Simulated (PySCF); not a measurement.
# Spectroscopy problems

In vacuum, equivalent nuclei averaged, single conformer, no relativistic terms. PBE0/pcSseg-1 with gauge-including orbitals; B3LYP/pcJ-1 coupling constants (spin–dipole term left out of most H,H and C,H couplings); PBE0-D3(BJ)/def2-SVP geometry; PySCF.

Scale: 1H, 13C against TMS (reference shieldings calculated alike). Multiplet labels drop J under 1 Hz and among equivalent protons, and merge close values. Unscaled 3J(H,H) run several per cent high. Acid and N–H amide carbonyl carbons lie up to 10 ppm further downfield in solution (hydrogen bonding). Shifts are as computed. Against solution values, carbons near 30 ppm lie about +2 ppm off and those near 130 ppm about +4 ppm. Of 246 compounds with measured shifts, 49 miss one by over three times the rms of a fit or turn the order of signals round; such compounds aren't used in these exercises. Groups on amide-type nitrogens are kept apart (slow C–N rotation). OH and NH positions are gas-phase values without hydrogen bonding to other molecules.

Question: C$_{3}$H$_{4}$O$_{4}$. 1H NMR (300 MHz, computed): δ 5.81 (br s, 2H), 3.24 (s, 2H). 13C{1H} NMR (computed): δ 170.7 (C), 38.0 (CH2). What is it?

Answer: `O=C(O)CC(=O)O`. Rings plus π bonds: 2 (no ring in the answer). 2 carbon signals for 3 carbons: some carbons are equivalent by symmetry or fast rotation. Carbon types of the structure: 2 × C, 1 × CH2, leaving 2 H on heteroatoms. δC 170.7: carboxylic acid carbon; it is a carbonyl in resonance with an O or N lone pair, the region of acids, esters and amides. δC 38.0: sp3 CH2 α to a carbonyl; α to the electron-withdrawing carbonyl group. δH 5.81: hydrogen on an acid hydroxyl oxygen; exchangeable, gas-phase position. δH 3.24: hydrogen on an sp3 CH2 α to a carbonyl.

The shifts were computed for this structure.

Question: C$_{4}$H$_{9}$NO. 1H NMR (500 MHz, computed): δ 4.45 (br, 1H), 4.24 (br, 1H), 1.78 (sept, J = 7.7 Hz, 1H), 1.08 (d, J = 7.7 Hz, 6H). 13C{1H} NMR (computed): δ 176.6 (C), 36.0 (CH), 21.3 (CH3). What is it?

Answer: `CC(C)C(N)=O`. The formula gives 1 degree of unsaturation (no ring in the answer). 3 carbon signals for 4 carbons: some carbons are equivalent by symmetry or fast rotation. Carbon types of the structure: 1 × C, 1 × CH, 2 × CH3, leaving 2 H on heteroatoms. δC 176.6: amide carbonyl carbon; lone-pair donation from the attached heteroatom keeps it upfield of a ketone carbonyl. δC 36.0: sp3 CH α to a carbonyl; the adjacent C=O deshields it moderately. δH 4.45, 4.24: hydrogen on an amide-type nitrogen; exchangeable; this is the value without hydrogen bonding to other molecules. δH 1.78: hydrogen on an sp3 CH α to a carbonyl; α to C=O. The protons at 1.08 and 1.78 share a coupling of 7.7 Hz (vicinal).

The data come from this structure; uniqueness wasn't tested.

Wall time of the runs with 11 to 15 atoms in the input: PBE0/pcSseg-1 NMR shielding (2 runs), 9.2 to 15 s each; B3LYP/pcJ-1 indirect spin-spin coupling (2 runs), 16 to 27 s each. They ran on one thread of Intel Xeon at 2.3 GHz (where recorded). This isn't a like-for-like benchmark. Some hosts were shared with other jobs.
